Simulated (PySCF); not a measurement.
Molfile (atoms numbered from 1):
```
C4H9NO
     RDKit          3D

 15 14  0  0  0  0  0  0  0  0999 V2000
   -0.9642   -1.2974    0.4366 C   0  0  0  0  0  0  0  0  0  0  0  0
   -0.1065   -0.1610   -0.1035 C   0  0  0  0  0  0  0  0  0  0  0  0
   -0.9650    0.9991   -0.5925 C   0  0  0  0  0  0  0  0  0  0  0  0
    0.8169    0.3367    0.9977 C   0  0  0  0  0  0  0  0  0  0  0  0
    2.1439    0.2594    0.7314 N   0  0  0  0  0  0  0  0  0  0  0  0
    0.3924    0.7817    2.0438 O   0  0  0  0  0  0  0  0  0  0  0  0
   -1.5312   -0.9524    1.3029 H   0  0  0  0  0  0  0  0  0  0  0  0
   -1.6662   -1.6413   -0.3265 H   0  0  0  0  0  0  0  0  0  0  0  0
   -0.3553   -2.1490    0.7480 H   0  0  0  0  0  0  0  0  0  0  0  0
    0.4967   -0.5341   -0.9395 H   0  0  0  0  0  0  0  0  0  0  0  0
   -1.6489    0.6625   -1.3747 H   0  0  0  0  0  0  0  0  0  0  0  0
   -0.3542    1.8093   -0.9971 H   0  0  0  0  0  0  0  0  0  0  0  0
   -1.5525    1.3992    0.2358 H   0  0  0  0  0  0  0  0  0  0  0  0
    2.7959    0.5794    1.4268 H   0  0  0  0  0  0  0  0  0  0  0  0
    2.4905   -0.1137   -0.1318 H   0  0  0  0  0  0  0  0  0  0  0  0
  1  2  1  0
  2  3  1  0
  2  4  1  0
  4  5  1  0
  4  6  2  0
  1  7  1  0
  1  8  1  0
  1  9  1  0
  2 10  1  0
  3 11  1  0
  3 12  1  0
  3 13  1  0
  5 14  1  0
  5 15  1  0
M  END
```

- NMR shieldings at B97-2/pcSseg-2/GIAO
- PBE0-D3(BJ)/def2-TZVP geometry
- run in PySCF 2.14
- one computed conformer, fast rotation and ring inversion assumed for equivalent nuclei, non-relativistic, isolated molecule

Scale: 13C and 1H against TMS; 15N against NH3; 17O vs H2O (reference shieldings calculated alike).

```csv
atoms,nucleus,count,δ (ppm)
H14,1H,1,4.49
H15,1H,1,?
N5,15N,1,?
C1/C3,13C,2,22.5
H10,1H,1,2.07
H7/H8/H9/H11/H12/H13,1H,6,1.12
O6,17O,1,381.1
C2,13C,1,40.5
C4,13C,1,?
```

Question: Fill in the missing shifts.

Answer: 
- C4: 181.9 ppm, amide carbonyl carbon; it is a carbonyl in resonance with an O or N lone pair, the region of acids, esters and amides
- H15: 4.92 ppm, hydrogen on an amide-type nitrogen; exchangeable, gas-phase position
- N5: 109.0 ppm, amide-type nitrogen

OH/NH shifts are gas-phase values; hydrogen bonding in solution moves them, usually downfield. The two substituents on the amide-type nitrogen aren't averaged: C–N rotation is slow on the NMR time scale. Shifts are as computed. Against solution values, carbons near 30 ppm lie about +3 ppm off and those near 130 ppm about +7 ppm. Of 1211 compounds with measured shifts, 218 miss one by over three times the rms of a fit or turn the order of signals round; such compounds aren't used in these exercises. Hydrogen bonding in solution shields acid and N–H amide carbonyl oxygens by tens of ppm. Hydrogen bonding in solution deshields acid and N–H amide carbonyl carbons by as much as 10 ppm beyond these values. Unscaled 17O shifts of doubly bonded oxygen tend to come out too high, by tens of ppm or more. Experimental scales use liquid or dissolved standards, which lie at an offset from isolated NH3 (liquid NH3: subtract about 20 ppm) and H2O (liquid H2O: subtract about 36 ppm).

Run time: the B97-2/pcSseg-2 NMR shielding run behind this (15 atoms in its input) took 49 s of wall time on one thread of Arm Neoverse V1, with a peak memory of 1.4 GiB. The host was shared with other jobs.
